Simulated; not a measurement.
**C5H8: harmonic frequencies at the relaxed geometry, by script**

At which frequencies does C5H8 vibrate? Wanted for C5H8: harmonic frequencies at the relaxed geometry. SMILES: CC(=C)C=C.

Program: an electronic-structure code, driven from Python. Level of theory: PBE0/6-31G*. These are calculated values, not measurements.

## Step 1: The system

Bond lengths: C1–C2 1.505 Å, C2–C3 1.343 Å, C2–C4 1.455 Å, C4–C5 1.339 Å, C1–H6 1.096 Å, C1–H7 1.095 Å, C1–H8 1.095 Å, C3–H9 1.086 Å, C3–H10 1.086 Å, C4–H11 1.090 Å, C5–H12 1.084 Å, C5–H13 1.086 Å. Angles (14 of 18 angles, heavy atoms first): C1–C2–C3 120.6°, C1–C2–C4 119.5°, C3–C2–C4 119.8°, C2–C4–C5 126.2°, C2–C1–H6 111.9°, C2–C1–H7 110.8°, C2–C1–H8 110.8°, C2–C3–H9 121.4°, C2–C3–H10 122.2°, C2–C4–H11 116.4°, C5–C4–H11 117.4°, C4–C5–H12 123.0°, C4–C5–H13 120.2°, H6–C1–H7 107.2°.

No structure file is read: the coordinates are typed or built in the script.

## Step 2: The code

File c5h8.py:

```python
'''Vibrations and zero-point energy of C5H8.'''

import logging
import sys

import dft as az
import numpy as np

logging.basicConfig(stream=sys.stdout, format='%(levelname)s:%(name)s:%(message)s')
logger = logging.getLogger('dft_job')
logger.setLevel(logging.INFO)

c5h8 = (
    az.Crystal.molecule()
    .atom('C', (1.0985, -0.7261, -0.5872))
    .atom('C', (0.3298, 0.4054, 0.0407))
    .atom('C', (0.9211, 1.5892, 0.2726))
    .atom('C', (-1.0667, 0.212, 0.3986))
    .atom('C', (-1.7796, -0.9083, 0.2257))
    .atom('H', (2.1351, -0.4452, -0.805))
    .atom('H', (1.1317, -1.5918, 0.0831))
    .atom('H', (0.6392, -1.0289, -1.5344))
    .atom('H', (1.962, 1.7613, 0.0156))
    .atom('H', (0.3907, 2.4221, 0.724))
    .atom('H', (-1.5747, 1.0642, 0.8498))
    .atom('H', (-1.366, -1.809, -0.2137))
    .atom('H', (-2.8212, -0.9448, 0.5302))
)

calculation = (
    c5h8.calculation()
    .basis(gaussian='6-31G*')
    .functional('PBE0')
)
symbols = [site.symbol for site in c5h8.cartesian_sites]
start = np.array([site.position_ang for site in c5h8.cartesian_sites], dtype=float)
summary = calculation.relax(force_tolerance=0.003).run(threads=1).report
end = np.array(summary['positions_ang'])

logger.info('final positions (A) and the move of each atom')
for symbol, xyz, old in zip(symbols, end, start):
    logger.info(f'{symbol:2s} {xyz[0]:10.5f} {xyz[1]:10.5f} {xyz[2]:10.5f}   {np.linalg.norm(xyz - old):7.4f}')

# frequencies need a stationary point, so they are taken at the relaxed geometry
minimum = az.Crystal.molecule()
for symbol, place in zip(symbols, end):
    minimum = minimum.atom(symbol, place.tolist())
vibrating = minimum.calculation().basis(gaussian='6-31G*').functional('PBE0').phonons(temperatures=(200, 600, 100))
vib = vibrating.run(threads=1).report['vibrations']
sums = vib['harmonic_sums']
modes = [m['omega_inv_cm'] for m in sums['modes_at_gamma'] if m['rigid_motion'] == 'no']
print('frequencies (1/cm):', ' '.join(f'{w:.0f}' for w in modes))
print('imaginary modes:', sum(w < 0 for w in modes), ' zero-point energy:', round(sums['zero_point_energy_ev'], 4), 'eV')
logger.info('T (K)   F_vib (eV)   S_vib (meV/K)   C_vib (meV/K)')
for row in zip(sums['temperatures_k'], sums['vibrational_free_energy_ev'], vib['entropy_ev_per_k'], vib['heat_capacity_ev_per_k']):
    logger.info(f'{row[0]:6.1f} {row[1]:11.4f} {1000 * row[2]:13.4f} {1000 * row[3]:15.4f}')
```

## Step 3: The calls as engine input

The engine receives this input (first run):

```yaml
crystal:
  periodic: [false, false, false]
  atoms:
    - { symbol: C, position_ang: [1.0985, -0.7261, -0.5872] }
    - { symbol: C, position_ang: [0.3298, 0.4054, 0.0407] }
    - { symbol: C, position_ang: [0.9211, 1.5892, 0.2726] }
    - { symbol: C, position_ang: [-1.0667, 0.212, 0.3986] }
    - { symbol: C, position_ang: [-1.7796, -0.9083, 0.2257] }
    - { symbol: H, position_ang: [2.1351, -0.4452, -0.805] }
    - { symbol: H, position_ang: [1.1317, -1.5918, 0.0831] }
    - { symbol: H, position_ang: [0.6392, -1.0289, -1.5344] }
    - { symbol: H, position_ang: [1.962, 1.7613, 0.0156] }
    - { symbol: H, position_ang: [0.3907, 2.4221, 0.724] }
    - { symbol: H, position_ang: [-1.5747, 1.0642, 0.8498] }
    - { symbol: H, position_ang: [-1.366, -1.809, -0.2137] }
    - { symbol: H, position_ang: [-2.8212, -0.9448, 0.5302] }
basis:
  gaussian:
    orbitals: "6-31G*"
hamiltonian:
  xc: pbe0
relax:
  f_tol: 0.003
```

## Step 4: Running it

On the command line:

```sh
> python c5h8.py
```

The log of the run:

```text
INFO:dft_job:final positions (A) and the move of each atom
INFO:dft_job:C     1.08720   -0.72901   -0.58473    0.0119
INFO:dft_job:C     0.33957    0.41339    0.04055    0.0126
INFO:dft_job:C     0.92688    1.59672    0.27355    0.0095
INFO:dft_job:C    -1.06579    0.21732    0.40029    0.0057
INFO:dft_job:C    -1.76810   -0.90711    0.22282    0.0119
INFO:dft_job:H     2.12206   -0.45248   -0.80362    0.0150
INFO:dft_job:H     1.09955   -1.60241    0.07886    0.0341
INFO:dft_job:H     0.61220   -1.04541   -1.52154    0.0342
INFO:dft_job:H     1.96760    1.77908    0.02001    0.0192
INFO:dft_job:H     0.38131    2.42113    0.72633    0.0097
INFO:dft_job:H    -1.55777    1.07973    0.85018    0.0230
INFO:dft_job:H    -1.33359   -1.79925   -0.22029    0.0345
INFO:dft_job:H    -2.81123   -0.97160    0.51758    0.0313
frequencies (1/cm): 164 212 279 406 423 535 646 794 813 927 934 979 1017 1037 1083 1099 1337 1356 1433 1456 1479 1506 1527 1701 1746 3065 3129 3167 3180 3186 3197 3270 3278
imaginary modes: 0  zero-point energy: 3.1221 eV
INFO:dft_job:T (K)   F_vib (eV)   S_vib (meV/K)   C_vib (meV/K)
INFO:dft_job: 200.0      3.1065        0.2316          0.3867
INFO:dft_job: 300.0      3.0732        0.4386          0.6564
INFO:dft_job: 400.0      3.0181        0.6651          0.9281
INFO:dft_job: 500.0      2.9399        0.8988          1.1695
INFO:dft_job: 600.0      2.8384        1.1306          1.3738
```

Wall time 5 min (1 thread of Arm Neoverse V1, shared host); peak memory 0.27 GiB.

## Step 5: What changed from run to run

The engine's inputs for the other runs:

Run 2, against run 1:

```diff
@@ -4,13 +4,13 @@
-    - { symbol: C, position_ang: [1.0985, -0.7261, -0.5872] }
-    - { symbol: C, position_ang: [0.3298, 0.4054, 0.0407] }
-    - { symbol: C, position_ang: [0.9211, 1.5892, 0.2726] }
-    - { symbol: C, position_ang: [-1.0667, 0.212, 0.3986] }
-    - { symbol: C, position_ang: [-1.7796, -0.9083, 0.2257] }
-    - { symbol: H, position_ang: [2.1351, -0.4452, -0.805] }
-    - { symbol: H, position_ang: [1.1317, -1.5918, 0.0831] }
-    - { symbol: H, position_ang: [0.6392, -1.0289, -1.5344] }
-    - { symbol: H, position_ang: [1.962, 1.7613, 0.0156] }
-    - { symbol: H, position_ang: [0.3907, 2.4221, 0.724] }
-    - { symbol: H, position_ang: [-1.5747, 1.0642, 0.8498] }
-    - { symbol: H, position_ang: [-1.366, -1.809, -0.2137] }
-    - { symbol: H, position_ang: [-2.8212, -0.9448, 0.5302] }
+    - { symbol: C, position_ang: [1.0871995812079087, -0.7290063905942429, -0.5847307572903753] }
+    - { symbol: C, position_ang: [0.3395731333922014, 0.41339311351528885, 0.04054697901886971] }
+    - { symbol: C, position_ang: [0.9268766442777318, 1.5967186046629793, 0.27355197443099405] }
+    - { symbol: C, position_ang: [-1.0657903292195976, 0.21732245175897136, 0.4002906418343197] }
+    - { symbol: C, position_ang: [-1.7680983433436108, -0.9071143983836152, 0.22282343590263878] }
+    - { symbol: H, position_ang: [2.1220556605609495, -0.4524758175923534, -0.8036179024121813] }
+    - { symbol: H, position_ang: [1.0995483615568222, -1.6024112681729183, 0.07886089555445121] }
+    - { symbol: H, position_ang: [0.6122017337443574, -1.0454113444503117, -1.5215378735298737] }
+    - { symbol: H, position_ang: [1.9676023043332145, 1.7790787768670893, 0.02001385615287387] }
+    - { symbol: H, position_ang: [0.3813133489654787, 2.421126333255596, 0.7263340726469845] }
+    - { symbol: H, position_ang: [-1.5577699654530193, 1.0797317502131305, 0.8501803318397052] }
+    - { symbol: H, position_ang: [-1.3335868053079334, -1.7992536462939612, -0.22029455881762502] }
+    - { symbol: H, position_ang: [-2.811225324714504, -0.9715981647856523, 0.5175789046692183] }
@@ -22,2 +22,5 @@
-relax:
-  f_tol: 0.003
+phonons:
+  temperatures:
+    t_min: 200.0
+    t_max: 600.0
+    t_step: 100.0
```

## Step 6: Run by run

One row for each of the 2 runs:

```csv
run,kind of run,energy from run 2 (eV),SCF cycles in all,CPU time (s)
1,relaxation,0.0000,60,32
2,phonons,0.0000,484,270
```

## Step 7: How the relaxation of run 1 went

Step by step:

```csv
step,E - E(step 1) (eV),largest force component (eV/Å)
1,0.0000,0.4408
2,-0.0088,0.2086
3,-0.0103,0.0340
4,-0.0104,0.0087
5,-0.0104,0.0082
6,-0.0104,0.0026
```

Step 1 is the start.

Before: Bond lengths: C1–C2 1.505 Å, C2–C3 1.343 Å, C2–C4 1.455 Å, C4–C5 1.339 Å, C1–H6 1.096 Å, C1–H7 1.095 Å, C1–H8 1.095 Å, C3–H9 1.086 Å, C3–H10 1.086 Å, C4–H11 1.090 Å, C5–H12 1.084 Å, C5–H13 1.086 Å. Angles (14 of 18 angles, heavy atoms first): C1–C2–C3 120.6°, C1–C2–C4 119.5°, C3–C2–C4 119.8°, C2–C4–C5 126.2°, C2–C1–H6 111.9°, C2–C1–H7 110.8°, C2–C1–H8 110.8°, C2–C3–H9 121.4°, C2–C3–H10 122.2°, C2–C4–H11 116.4°, C5–C4–H11 117.4°, C4–C5–H12 123.0°, C4–C5–H13 120.2°, H6–C1–H7 107.2°.

After: Bond lengths: C1–C2 1.502 Å, C2–C3 1.341 Å, C2–C4 1.464 Å, C4–C5 1.338 Å, C1–H6 1.093 Å, C1–H7 1.097 Å, C1–H8 1.097 Å, C3–H9 1.087 Å, C3–H10 1.087 Å, C4–H11 1.090 Å, C5–H12 1.087 Å, C5–H13 1.086 Å. Angles (14 of 18 angles, heavy atoms first): C1–C2–C3 121.7°, C1–C2–C4 118.6°, C3–C2–C4 119.7°, C2–C4–C5 125.7°, C2–C1–H6 111.2°, C2–C1–H7 111.1°, C2–C1–H8 111.1°, C2–C3–H9 121.8°, C2–C3–H10 121.4°, C2–C4–H11 115.4°, C5–C4–H11 118.9°, C4–C5–H12 122.3°, C4–C5–H13 121.2°, H6–C1–H7 108.2°.

## Step 8: Harmonic frequencies

Frequencies (cm⁻¹; negative: imaginary): 164, 212, 279, 406, 423, 535, 646, 794, 813, 927, 934, 979, 1017, 1037, 1083, 1099, 1337, 1356, 1433, 1456, 1479, 1506, 1527, 1701, 1746, 3065, 3129, 3167, 3180, 3186, 3197, 3270, 3278.

## Step 9: Outcome

| quantity | value |
| --- | --- |
| runs compared | 2 |
| moves of the relaxation of run 1 | 5 |
| energy gained in run 1 | 0.010 eV |
| last largest force component of run 1 | 0.0026 eV/Å |
| highest frequency | 3278 cm⁻¹ |
| imaginary modes | 0 |
| zero-point energy | 3.122 eV |

In words: In CPU time, run 2 (phonons) cost about 8.4 times as much as run 1 (relaxation). Run 1: After 5 moves the largest shift is 0.034 Å. All frequencies are real, so the geometry is a minimum. The values are harmonic; measured fundamentals also hold anharmonic shifts, mostly downward for stretches. The frequencies are harmonic and unscaled, in a modest basis. The result belongs to the one conformer reached from this start, and soft torsions count as harmonic oscillators.
